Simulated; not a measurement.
The input, for the program:

```yaml
crystal:
  periodic: [false, false, false]
  atoms:
    - {symbol: Al, position_ang: [0.000000, 0.000000, 0.000000]}
    - {symbol: Al, position_ang: [0.000000, 0.000000, 2.004000]}
basis:
  gaussian: {orbitals: cc-pVTZ}
magnetization: {spin_polarized: true, initial_magnetization: 2}
hamiltonian: {xc: hf}
output: {orbitals: {seedname: orbitals}}
```

```sh
$ dft run in.yaml --threads 1 --pin off --events-out ev --progress --plain --max-ram 4096MiB --backend cpu
```

The program prints:

```
684 factors; their error is unknown
mean field evaluation 1: about -13162.2353 eV, gradient 3.8e0 eV
mean field evaluation 2: about -13162.4359 eV, gradient 1.5e0 eV
mean field evaluation 4: about -13162.4951 eV, gradient 2.5e-1 eV
mean field evaluation 8: about -13162.4987 eV, gradient 5.1e-2 eV
mean field evaluation 16: about -13162.7742 eV, gradient 7.4e-1 eV
mean field evaluation 32: about -13162.6841 eV, gradient 2.2e-1 eV
mean field evaluation 64: about -13162.3859 eV, gradient 8.9e-1 eV
mean field evaluation 96: about -13161.8627 eV, gradient 2.8e-2 eV
mean field evaluation 128: about -13162.9293 eV, gradient 2.2e-5 eV
mean field -13162.92928317 eV, -483.7287290026 hartree, gradient 2.2e-5 eV, S^2 2.622780; 4 other end points of the search recorded, 0 dependent functions left out
reference -13162.92928317 eV, -483.7287290026 hartree; 14, 12 occupied and 54, 56 virtual orbitals, 684 factors
Total energy: -13162.92928317 eV, -483.7287290026 hartree
```

Ran on 1 thread of AMD EPYC 7R13, shared host: 1.7 s wall, 0.17 GiB peak host memory.
